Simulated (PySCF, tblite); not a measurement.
# H12N3O+, an ion with solvent molecules as drawn: NMR shifts, interaction energy, spin-spin couplings and core binding energies, part 3 of 4

tblite 0.8.0 and PySCF 2.14.0. Atoms count from 0, parts from 1. Earlier steps stand in the parts before.

## 6. Counterpoise and decomposition: PBE0-D3(BJ)/def2-SVPD

The job: settings as JSON, then the geometry in Å.

```
{"job": {"kind": "inter", "xc": "PBE0", "basis": "def2-SVPD", "disp": "d3bj"}, "charge": 1, "multiplicity": 1, "parts": [{"atoms": "0-3", "charge": 1, "multiplicity": 1}, {"atoms": "4-7", "charge": 0, "multiplicity": 1}, {"atoms": "8-11", "charge": 0, "multiplicity": 1}, {"atoms": "12-15", "charge": 0, "multiplicity": 1}]}
O     -0.058169     0.348615    -0.084822
H     -1.266716    -0.507746    -0.594258
H     -0.026274     1.304567     0.243582
H      0.798936    -0.042903     0.102569
N     -2.087147    -1.094680    -0.957228
H     -2.229518    -1.894453    -0.340335
H     -2.937155    -0.531149    -0.944826
H     -1.894791    -1.437663    -1.963718
N      0.062515     2.888974     0.797859
H     -0.693628     3.135776     1.433428
H      0.928298     3.056649     1.307310
H      0.040370     3.569051     0.040390
N     -1.560074    -1.950012    -3.551131
H     -1.017581    -1.254407    -4.061377
H     -1.016959    -2.811757    -3.582595
H     -2.396374    -2.122588    -4.107300
```

Level: PBE0-D3(BJ)/def2-SVPD interaction energy, counterpoise and uncorrected, gas phase.

What it wrote:

```text
part 1, own basis, geometry of the cluster
coarse grid: 2952 points
cycle   1  E = -76.4095036332  dE =  2.406e-01  |g| = 3.984e-01  |ddm| = 1.464e+00
cycle   2  E = -76.3632387721  dE =  4.626e-02  |g| = 6.496e-01  |ddm| = 6.166e-01
cycle   3  E = -76.4465819322  dE = -8.334e-02  |g| = 2.508e-02  |ddm| = 3.646e-01
cycle   4  E = -76.4467420452  dE = -1.601e-04  |g| = 3.294e-03  |ddm| = 2.227e-02
cycle   5  E = -76.4467442464  dE = -2.201e-06  |g| = 5.933e-04  |ddm| = 2.106e-03
final grid: 27328 points
cycle   6  E = -76.4600356259  dE = -1.087e-05  |g| = 2.745e-03  |ddm| = 1.105e-02
cycle   7  E = -76.4600334358  dE =  2.190e-06  |g| = 4.361e-03  |ddm| = 3.849e-03
cycle   8  E = -76.4600370567  dE = -3.621e-06  |g| = 7.991e-05  |ddm| = 2.368e-03
cycle   9  E = -76.4600370581  dE = -1.406e-09  |g| = 1.725e-05  |ddm| = 6.603e-05
cycle  10  E = -76.4600370582  dE = -6.693e-11  |g| = 1.452e-06  |ddm| = 1.369e-05
converged SCF energy = -76.4600370582

part 2, own basis, geometry of the cluster
coarse grid: 2928 points
cycle   1  E = -56.4223701225  dE = -1.433e-01  |g| = 3.310e-01  |ddm| = 1.741e+00
cycle   2  E = -56.4005436048  dE =  2.183e-02  |g| = 4.592e-01  |ddm| = 1.038e+00
cycle   3  E = -56.4480952519  dE = -4.755e-02  |g| = 1.656e-02  |ddm| = 5.040e-01
cycle   4  E = -56.4481551827  dE = -5.993e-05  |g| = 2.305e-03  |ddm| = 1.433e-02
cycle   5  E = -56.4481562975  dE = -1.115e-06  |g| = 3.048e-04  |ddm| = 4.918e-03
final grid: 27112 points
cycle   6  E = -56.4498516317  dE = -5.580e-06  |g| = 5.217e-03  |ddm| = 1.257e-02
cycle   7  E = -56.4498460525  dE =  5.579e-06  |g| = 7.323e-03  |ddm| = 1.279e-02
cycle   8  E = -56.4498576767  dE = -1.162e-05  |g| = 9.193e-05  |ddm| = 7.459e-03
cycle   9  E = -56.4498576787  dE = -2.047e-09  |g| = 2.575e-05  |ddm| = 1.544e-04
cycle  10  E = -56.4498576789  dE = -1.850e-10  |g| = 2.117e-06  |ddm| = 2.675e-05
converged SCF energy = -56.4498576789

part 3, own basis, geometry of the cluster
coarse grid: 2928 points
cycle   1  E = -56.4246505454  dE = -1.056e-01  |g| = 3.418e-01  |ddm| = 1.785e+00
cycle   2  E = -56.4033539159  dE =  2.130e-02  |g| = 4.654e-01  |ddm| = 1.071e+00
cycle   3  E = -56.4517721128  dE = -4.842e-02  |g| = 1.573e-02  |ddm| = 5.228e-01
cycle   4  E = -56.4518256510  dE = -5.354e-05  |g| = 2.144e-03  |ddm| = 1.324e-02
cycle   5  E = -56.4518266020  dE = -9.510e-07  |g| = 2.976e-04  |ddm| = 4.455e-03
final grid: 27112 points
cycle   6  E = -56.4534510735  dE = -4.392e-06  |g| = 5.222e-03  |ddm| = 1.288e-02
cycle   7  E = -56.4534461120  dE =  4.962e-06  |g| = 7.130e-03  |ddm| = 1.244e-02
cycle   8  E = -56.4534570310  dE = -1.092e-05  |g| = 8.550e-05  |ddm| = 7.485e-03
cycle   9  E = -56.4534570328  dE = -1.844e-09  |g| = 2.176e-05  |ddm| = 1.109e-04
cycle  10  E = -56.4534570330  dE = -1.368e-10  |g| = 1.283e-06  |ddm| = 3.356e-05
converged SCF energy = -56.4534570330

part 4, own basis, geometry of the cluster
coarse grid: 2928 points
cycle   1  E = -56.4246460273  dE = -1.067e-01  |g| = 3.414e-01  |ddm| = 1.783e+00
cycle   2  E = -56.4033453556  dE =  2.130e-02  |g| = 4.651e-01  |ddm| = 1.074e+00
cycle   3  E = -56.4517237790  dE = -4.838e-02  |g| = 1.583e-02  |ddm| = 5.245e-01
cycle   4  E = -56.4517780366  dE = -5.426e-05  |g| = 2.138e-03  |ddm| = 1.333e-02
cycle   5  E = -56.4517789831  dE = -9.465e-07  |g| = 2.957e-04  |ddm| = 4.458e-03
final grid: 27112 points
cycle   6  E = -56.4534299189  dE = -3.590e-06  |g| = 5.515e-03  |ddm| = 1.220e-02
cycle   7  E = -56.4534243101  dE =  5.609e-06  |g| = 7.549e-03  |ddm| = 1.390e-02
cycle   8  E = -56.4534365599  dE = -1.225e-05  |g| = 8.178e-05  |ddm| = 7.886e-03
cycle   9  E = -56.4534365615  dE = -1.571e-09  |g| = 2.057e-05  |ddm| = 1.548e-04
cycle  10  E = -56.4534365616  dE = -1.149e-10  |g| = 1.222e-06  |ddm| = 2.223e-05
converged SCF energy = -56.4534365616

part 1, own basis, relaxed alone
coarse grid: 2952 points
cycle   1  E = -76.5404706088  dE =  3.628e-01  |g| = 2.906e-01  |ddm| = 1.572e+00
cycle   2  E = -76.5444847116  dE = -4.014e-03  |g| = 2.640e-01  |ddm| = 3.370e-01
cycle   3  E = -76.5560756789  dE = -1.159e-02  |g| = 5.309e-02  |ddm| = 1.681e-01
cycle   4  E = -76.5565561774  dE = -4.805e-04  |g| = 4.287e-03  |ddm| = 2.880e-02
cycle   5  E = -76.5565592117  dE = -3.034e-06  |g| = 1.002e-04  |ddm| = 2.381e-03
final grid: 27328 points
cycle   6  E = -76.5692526584  dE = -1.100e-05  |g| = 1.009e-03  |ddm| = 1.180e-02
cycle   7  E = -76.5692526429  dE =  1.555e-08  |g| = 1.050e-03  |ddm| = 1.205e-03
cycle   8  E = -76.5692528307  dE = -1.878e-07  |g| = 1.191e-04  |ddm| = 6.228e-04
cycle   9  E = -76.5692528331  dE = -2.472e-09  |g| = 1.196e-05  |ddm| = 6.775e-05
cycle  10  E = -76.5692528332  dE = -2.694e-11  |g| = 8.141e-07  |ddm| = 8.063e-06
converged SCF energy = -76.5692528332

part 2, own basis, relaxed alone
coarse grid: 2928 points
cycle   1  E = -56.4242957274  dE = -1.020e-01  |g| = 3.438e-01  |ddm| = 1.792e+00
cycle   2  E = -56.4030494601  dE =  2.125e-02  |g| = 4.666e-01  |ddm| = 1.073e+00
cycle   3  E = -56.4516374768  dE = -4.859e-02  |g| = 1.545e-02  |ddm| = 5.239e-01
cycle   4  E = -56.4516891264  dE = -5.165e-05  |g| = 2.162e-03  |ddm| = 1.329e-02
cycle   5  E = -56.4516900933  dE = -9.669e-07  |g| = 3.018e-04  |ddm| = 4.593e-03
final grid: 27112 points
cycle   6  E = -56.4534778438  dE = -3.731e-06  |g| = 5.402e-03  |ddm| = 1.497e-02
cycle   7  E = -56.4534725723  dE =  5.272e-06  |g| = 7.365e-03  |ddm| = 1.304e-02
cycle   8  E = -56.4534842083  dE = -1.164e-05  |g| = 7.450e-05  |ddm| = 7.729e-03
cycle   9  E = -56.4534842096  dE = -1.334e-09  |g| = 2.013e-05  |ddm| = 1.125e-04
cycle  10  E = -56.4534842097  dE = -1.101e-10  |g| = 1.316e-06  |ddm| = 2.358e-05
converged SCF energy = -56.4534842097

part 3, own basis, relaxed alone: E = -56.4534842097 (as before)

part 4, own basis, relaxed alone: E = -56.4534842097 (as before)

cluster
final grid: 108648 points
cycle   1  E = -246.0751633754  dE = -2.565e-01  |g| = 2.835e-01  |ddm| = 3.500e+00
cycle   2  E = -246.0868836110  dE = -1.172e-02  |g| = 2.099e-01  |ddm| = 5.811e-01
cycle   3  E = -246.0961833123  dE = -9.300e-03  |g| = 5.785e-02  |ddm| = 2.028e-01
cycle   4  E = -246.0968656792  dE = -6.824e-04  |g| = 7.708e-03  |ddm| = 5.352e-02
cycle   5  E = -246.0968764169  dE = -1.074e-05  |g| = 4.131e-03  |ddm| = 9.750e-03
cycle   6  E = -246.0968798782  dE = -3.461e-06  |g| = 6.763e-04  |ddm| = 3.841e-03
cycle   7  E = -246.0968799726  dE = -9.440e-08  |g| = 1.608e-04  |ddm| = 6.565e-04
cycle   8  E = -246.0968799762  dE = -3.594e-09  |g| = 8.365e-05  |ddm| = 1.651e-04
cycle   9  E = -246.0968799775  dE = -1.344e-09  |g| = 8.361e-06  |ddm| = 6.442e-05
cycle  10  E = -246.0968799775  dE = -1.319e-11  |g| = 3.439e-06  |ddm| = 9.583e-06
converged SCF energy = -246.0968799775

part 1 in the basis of the cluster
final grid: 108648 points
cycle   1  E = -76.4610440352  dE = -1.016e-03  |g| = 1.887e-03  |ddm| = 8.986e-01
cycle   2  E = -76.4610451225  dE = -1.087e-06  |g| = 4.259e-04  |ddm| = 3.437e-02
cycle   3  E = -76.4610450852  dE =  3.729e-08  |g| = 6.226e-04  |ddm| = 1.421e-03
cycle   4  E = -76.4610451580  dE = -7.286e-08  |g| = 2.223e-05  |ddm| = 4.131e-04
cycle   5  E = -76.4610451581  dE = -9.433e-11  |g| = 2.628e-06  |ddm| = 2.350e-05
converged SCF energy = -76.4610451581

part 2 in the basis of the cluster
final grid: 108648 points
cycle   1  E = -56.4517877135  dE = -1.930e-03  |g| = 4.915e-03  |ddm| = 1.772e+00
cycle   2  E = -56.4517986053  dE = -1.089e-05  |g| = 3.107e-03  |ddm| = 1.547e-01
cycle   3  E = -56.4518001206  dE = -1.515e-06  |g| = 1.837e-03  |ddm| = 1.084e-02
cycle   4  E = -56.4518008602  dE = -7.396e-07  |g| = 2.627e-05  |ddm| = 5.789e-03
cycle   5  E = -56.4518008605  dE = -3.516e-10  |g| = 1.042e-05  |ddm| = 1.653e-04
converged SCF energy = -56.4518008605

part 3 in the basis of the cluster
final grid: 108648 points
cycle   1  E = -56.4547650898  dE = -1.309e-03  |g| = 4.220e-03  |ddm| = 1.856e+00
cycle   2  E = -56.4547736225  dE = -8.533e-06  |g| = 2.976e-03  |ddm| = 1.703e-01
cycle   3  E = -56.4547752314  dE = -1.609e-06  |g| = 1.398e-03  |ddm| = 1.019e-02
cycle   4  E = -56.4547756662  dE = -4.348e-07  |g| = 1.703e-05  |ddm| = 6.770e-03
cycle   5  E = -56.4547756664  dE = -1.899e-10  |g| = 6.365e-06  |ddm| = 9.489e-05
converged SCF energy = -56.4547756664

part 4 in the basis of the cluster
final grid: 108648 points
cycle   1  E = -56.4546755169  dE = -1.239e-03  |g| = 4.026e-03  |ddm| = 1.741e+00
cycle   2  E = -56.4546834785  dE = -7.962e-06  |g| = 2.794e-03  |ddm| = 1.514e-01
cycle   3  E = -56.4546848772  dE = -1.399e-06  |g| = 1.354e-03  |ddm| = 1.023e-02
cycle   4  E = -56.4546852850  dE = -4.078e-07  |g| = 1.800e-05  |ddm| = 6.266e-03
cycle   5  E = -56.4546852852  dE = -1.890e-10  |g| = 6.940e-06  |ddm| = 1.310e-04
converged SCF energy = -56.4546852852

Interaction energy (kcal/mol)
  counterpoise     -174.295
  uncorrected      -177.764
  dispersion part    -1.998
  deformation        70.791
  binding          -103.503

Decomposition of the uncorrected value (kcal/mol)
  electrostatic    -111.430
  Pauli             110.268
  orbital          -174.604
  dispersion         -1.998

Charge of each part in the cluster: 0.690 0.149 0.044 0.118
```

Wall time 30 s (1 thread of Intel Xeon Platinum 8488C, shared host); peak memory 0.73 GiB.

In short: -174.3 kcal/mol with counterpoise, basis-set superposition error 3.47.

At this geometry H1 has moved to N4 of another part (1.07 Å), so this energy is mostly that of cutting a chemical bond between strained fragments, not an intermolecular interaction.

## 7. J couplings: B3LYP/pcJ-1

The job, as its differences from that of step 6:

```diff
@@ -1,2 +1,2 @@
-{"job": {"kind": "inter", "xc": "PBE0", "basis": "def2-SVPD", "disp": "d3bj"}, "charge": 1, "multiplicity": 1, "parts": [{"atoms": "0-3", "charge": 1, "multiplicity": 1}, {"atoms": "4-7", "charge": 0, "multiplicity": 1}, {"atoms": "8-11", "charge": 0, "multiplicity": 1}, {"atoms": "12-15", "charge": 0, "multiplicity": 1}]}
+{"job": {"kind": "j", "xc": "B3LYP", "basis": "pcJ-1"}, "charge": 1, "multiplicity": 1, "parts": [{"atoms": "0-3", "charge": 1, "multiplicity": 1}, {"atoms": "4-7", "charge": 0, "multiplicity": 1}, {"atoms": "8-11", "charge": 0, "multiplicity": 1}, {"atoms": "12-15", "charge": 0, "multiplicity": 1}]}
 O     -0.058169     0.348615    -0.084822
```

With the program's defaults for keys left out, this is: B3LYP/pcJ-1 indirect spin-spin coupling, non-relativistic, gas phase.

What it wrote:

```text
coarse grid: 11712 points
cycle   1  E = -246.4314533591  dE =  9.884e-03  |g| = 8.209e-01  |ddm| = 2.337e+00
cycle   2  E = -246.3046956661  dE =  1.268e-01  |g| = 1.180e+00  |ddm| = 1.161e+00
cycle   3  E = -246.5493401371  dE = -2.446e-01  |g| = 7.582e-02  |ddm| = 7.322e-01
cycle   4  E = -246.5499239590  dE = -5.838e-04  |g| = 4.898e-02  |ddm| = 6.229e-02
cycle   5  E = -246.5503638920  dE = -4.399e-04  |g| = 4.547e-03  |ddm| = 2.577e-02
cycle   6  E = -246.5503669618  dE = -3.070e-06  |g| = 2.125e-03  |ddm| = 3.619e-03
final grid: 108648 points
cycle   7  E = -246.5727505742  dE = -9.704e-05  |g| = 9.106e-03  |ddm| = 1.384e-02
cycle   8  E = -246.5727351435  dE =  1.543e-05  |g| = 1.282e-02  |ddm| = 1.167e-02
cycle   9  E = -246.5727667814  dE = -3.164e-05  |g| = 6.044e-04  |ddm| = 6.781e-03
cycle  10  E = -246.5727667899  dE = -8.511e-09  |g| = 5.882e-04  |ddm| = 6.267e-04
cycle  11  E = -246.5727668467  dE = -5.679e-08  |g| = 3.556e-05  |ddm| = 2.968e-04
cycle  12  E = -246.5727668468  dE = -1.461e-10  |g| = 2.253e-05  |ddm| = 3.068e-05
converged SCF energy = -246.5727668468

Indirect spin-spin couplings (Hz)
  i      j    bonds     total        FC       PSO       DSO        SD
  0 O    1 H   99      9.878     9.310     1.347    -0.584    -0.195
  0 O    2 H    1    -84.041   -78.748    -5.321    -0.260     0.288
  0 O    3 H    1    -89.882   -76.034   -13.283    -0.195    -0.369
  0 O    4 N   99     14.260    14.385    -0.256     0.006     0.126
  0 O    5 H   99      1.229     1.236    -0.034     0.085    -0.058
  0 O    6 H   99      1.489     1.420     0.008     0.079    -0.018
  0 O    7 H   99      1.156     1.152    -0.003     0.042    -0.035
  0 O    8 N   99     11.625    11.756    -0.290     0.003     0.156
  0 O    9 H   99      0.886     0.906    -0.070     0.122    -0.073
  0 O   10 H   99      0.599     0.673    -0.123     0.124    -0.074
  0 O   11 H   99      0.887     0.916    -0.075     0.120    -0.074
  1 H    4 N    1    -70.776   -69.706    -0.797    -0.241    -0.032
  1 H    5 H    2    -11.680   -11.683     3.964    -3.960         -
  1 H    6 H    2    -11.691   -11.705     3.961    -3.947         -
  1 H    7 H    2     -9.779    -9.869     3.225    -3.135         -
  1 H   12 N   99      0.675     0.674    -0.005     0.024    -0.019
  1 H   13 H   99      0.167     0.201     0.163    -0.196         -
  2 H    3 H    2     -6.932    -7.279     6.217    -5.870         -
  2 H    4 N   99     -1.299    -1.314    -0.084     0.124    -0.025
  2 H    5 H   99     -0.323    -0.188     1.502    -1.636         -
  2 H    7 H   99     -0.257    -0.168     1.332    -1.421         -
  2 H    8 N   99      1.810     2.084     0.527    -0.431    -0.371
  3 H    4 N   99     -0.671    -0.696    -0.075     0.135    -0.035
  3 H    8 N   99      0.416     0.381    -0.015     0.075    -0.025
  4 N    5 H    1    -72.635   -70.127    -2.358    -0.146    -0.004
  4 N    6 H    1    -72.466   -69.941    -2.373    -0.148    -0.003
  4 N    7 H    1    -68.229   -67.171    -0.834    -0.212    -0.012
  4 N    8 N   99      0.338     0.339    -0.001    -0.001     0.001
  4 N   12 N   99     10.090    10.080    -0.095     0.003     0.102
  4 N   13 H   99      0.720     0.722    -0.039     0.069    -0.032
  4 N   14 H   99      0.599     0.610    -0.049     0.076    -0.038
  4 N   15 H   99      0.510     0.533    -0.057     0.080    -0.046
  5 H    6 H    2    -13.483   -13.596     5.080    -4.967         -
  5 H    7 H    2    -11.005   -10.967     4.115    -4.152         -
  5 H   12 N   99      0.720     0.724    -0.031     0.062    -0.035
  6 H    7 H    2    -11.277   -11.241     4.078    -4.114         -
  6 H   12 N   99      0.749     0.750    -0.030     0.060    -0.032
  7 H   12 N   99      2.235     2.380     0.557    -0.358    -0.344
  8 N    9 H    1    -65.817   -62.748    -2.821    -0.106    -0.142
  8 N   10 H    1    -65.619   -62.558    -2.815    -0.105    -0.141
  8 N   11 H    1    -65.917   -62.864    -2.807    -0.105    -0.141
 12 N   13 H    1    -66.050   -63.036    -2.777    -0.102    -0.135
 12 N   14 H    1    -66.009   -62.987    -2.786    -0.100    -0.135
 12 N   15 H    1    -66.086   -63.072    -2.779    -0.099    -0.135

== part 1 alone, relaxed ==
coarse grid: 2952 points
cycle   1  E = -76.6725935059  dE =  3.733e-01  |g| = 3.731e-01  |ddm| = 1.100e+00
cycle   2  E = -76.6663433479  dE =  6.250e-03  |g| = 4.290e-01  |ddm| = 2.987e-01
cycle   3  E = -76.6940714321  dE = -2.773e-02  |g| = 4.607e-02  |ddm| = 1.704e-01
cycle   4  E = -76.6944018787  dE = -3.304e-04  |g| = 4.203e-03  |ddm| = 1.896e-02
cycle   5  E = -76.6944040441  dE = -2.165e-06  |g| = 2.843e-04  |ddm| = 1.704e-03
final grid: 27328 points
cycle   6  E = -76.7078312928  dE = -4.707e-05  |g| = 2.922e-03  |ddm| = 5.958e-03
cycle   7  E = -76.7078303366  dE =  9.562e-07  |g| = 3.853e-03  |ddm| = 2.461e-03
cycle   8  E = -76.7078325834  dE = -2.247e-06  |g| = 9.081e-05  |ddm| = 1.386e-03
cycle   9  E = -76.7078325840  dE = -5.680e-10  |g| = 1.167e-05  |ddm| = 2.789e-05
converged SCF energy = -76.7078325840

Indirect spin-spin couplings (Hz)
  i      j    bonds     total        FC       PSO       DSO        SD
  0 O    1 H    1   -126.532  -120.478    -6.277    -0.042     0.265
  0 O    2 H    1   -126.550  -120.496    -6.276    -0.042     0.265
  0 O    3 H    1   -126.526  -120.472    -6.277    -0.042     0.265
  1 H    2 H    2     -3.085    -3.085     8.017    -8.276     0.260
  1 H    3 H    2     -3.096    -3.097     8.014    -8.274     0.260
  2 H    3 H    2     -3.084    -3.085     8.016    -8.276     0.260

== part 2 alone, relaxed ==
coarse grid: 2928 points
cycle   1  E = -56.5232222332  dE = -8.513e-02  |g| = 4.106e-01  |ddm| = 1.172e+00
cycle   2  E = -56.4943736276  dE =  2.885e-02  |g| = 5.614e-01  |ddm| = 5.524e-01
cycle   3  E = -56.5590544163  dE = -6.468e-02  |g| = 1.980e-02  |ddm| = 3.136e-01
cycle   4  E = -56.5591193641  dE = -6.495e-05  |g| = 3.579e-03  |ddm| = 1.460e-02
cycle   5  E = -56.5591215099  dE = -2.146e-06  |g| = 1.775e-04  |ddm| = 1.954e-03
final grid: 27112 points
cycle   6  E = -56.5632976601  dE = -1.138e-05  |g| = 4.437e-03  |ddm| = 5.324e-03
cycle   7  E = -56.5632939335  dE =  3.727e-06  |g| = 6.302e-03  |ddm| = 5.529e-03
cycle   8  E = -56.5633016137  dE = -7.680e-06  |g| = 7.679e-05  |ddm| = 3.172e-03
cycle   9  E = -56.5633016148  dE = -1.013e-09  |g| = 9.083e-06  |ddm| = 3.910e-05
cycle  10  E = -56.5633016148  dE = -1.670e-11  |g| = 2.329e-06  |ddm| = 9.700e-06
converged SCF energy = -56.5633016148

Indirect spin-spin couplings (Hz)
  i      j    bonds     total        FC       PSO       DSO        SD
  0 N    1 H    1    -61.861   -58.402    -3.159    -0.075    -0.225
  0 N    2 H    1    -61.851   -58.393    -3.159    -0.075    -0.225
  0 N    3 H    1    -61.860   -58.401    -3.159    -0.075    -0.225
  1 H    2 H    2     -9.973   -10.922     5.703    -5.228     0.474
  1 H    3 H    2     -9.980   -10.929     5.703    -5.228     0.474
  2 H    3 H    2     -9.973   -10.923     5.703    -5.228     0.474

== part 3 alone, relaxed ==
coarse grid: 2928 points
cycle   1  E = -56.5232222332  dE = -8.513e-02  |g| = 4.106e-01  |ddm| = 1.172e+00
cycle   2  E = -56.4943736276  dE =  2.885e-02  |g| = 5.614e-01  |ddm| = 5.524e-01
cycle   3  E = -56.5590544163  dE = -6.468e-02  |g| = 1.980e-02  |ddm| = 3.136e-01
cycle   4  E = -56.5591193641  dE = -6.495e-05  |g| = 3.579e-03  |ddm| = 1.460e-02
cycle   5  E = -56.5591215099  dE = -2.146e-06  |g| = 1.775e-04  |ddm| = 1.954e-03
final grid: 27112 points
cycle   6  E = -56.5632976601  dE = -1.138e-05  |g| = 4.437e-03  |ddm| = 5.324e-03
cycle   7  E = -56.5632939335  dE =  3.727e-06  |g| = 6.302e-03  |ddm| = 5.529e-03
cycle   8  E = -56.5633016137  dE = -7.680e-06  |g| = 7.679e-05  |ddm| = 3.172e-03
cycle   9  E = -56.5633016148  dE = -1.013e-09  |g| = 9.083e-06  |ddm| = 3.910e-05
cycle  10  E = -56.5633016148  dE = -1.670e-11  |g| = 2.329e-06  |ddm| = 9.700e-06
converged SCF energy = -56.5633016148

Indirect spin-spin couplings (Hz)
  i      j    bonds     total        FC       PSO       DSO        SD
  0 N    1 H    1    -61.859   -58.400    -3.159    -0.075    -0.225
  0 N    2 H    1    -61.860   -58.401    -3.159    -0.075    -0.225
  0 N    3 H    1    -61.858   -58.400    -3.159    -0.075    -0.225
```

Run time: 31 s. Hardware: 1 thread of Intel Xeon Platinum 8488C, shared host; peak memory 0.93 GiB.

A choice of the couplings up to four bonds, sorted by the number of bonds; isotopes 1H, 15N, 17O:

```
   pair  bonds  J (Hz)  Fermi contact (Hz)
  O0–H3      1   -89.9               -76.0
  O0–H2      1   -84.0               -78.7
  N4–H5      1   -72.6               -70.1
  N4–H6      1   -72.5               -69.9
  H1–N4      1   -70.8               -69.7
  N4–H7      1   -68.2               -67.2
N12–H15      1   -66.1               -63.1
N12–H13      1   -66.0               -63.0
N12–H14      1   -66.0               -63.0
  H5–H6      2   -13.5               -13.6
  H1–H6      2   -11.7               -11.7
  H1–H5      2   -11.7               -11.7
  H6–H7      2   -11.3               -11.2
  H5–H7      2   -11.0               -11.0
  H1–H7      2    -9.8                -9.9
  H2–H3      2    -6.9                -7.3
```

The spin-dipole term was solved for some atoms only; pairs without it lack that part.

Quadrupole couplings from the field gradients of the same density:

```
atom  isotope  eQq/h (MHz)     η
  O0      17O         10.3  0.76
  N8      14N       -3.912  0.00
 N12      14N       -3.765  0.00
  N4      14N       -1.551  0.88
```

(Continued in part 4 of 4.)
